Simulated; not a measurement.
Input file:

```yaml
crystal:
  periodic: [false, false, false]
  atoms:
    - {symbol: Al, position_ang: [0.000000, 0.000000, 0.000000]}
    - {symbol: H, position_ang: [0.000000, 0.000000, 4.227000]}
basis:
  gaussian: {orbitals: STO-3G, fitting: {mean_field: def2-universal-jkfit}}
magnetization: {spin_polarized: false, initial_magnetization: 3}
correlation: {method: mp2, electrons: outside_noble_gas}
```

```sh
$ dft run in.yaml --threads 1 --pin off --events-out ev --progress --plain --max-ram 2393MiB
```

Question: One thing in this input was set wrong on purpose, beside settings that are merely unusual. What is the gravest fault, and what does the program do?

Answer: Multiplicity of wrong parity. How the run ends: refused.
```
Error: a molecule whose nuclei and cores have a total charge of 14 cannot have a net charge of 0 together with 3 unpaired electrons
```

The MP2/STO-3G run behind this (2 atoms in its input) lasted 0.03 s of wall time on one thread of Arm Neoverse V1. The host was shared with other jobs. The program was a development build.
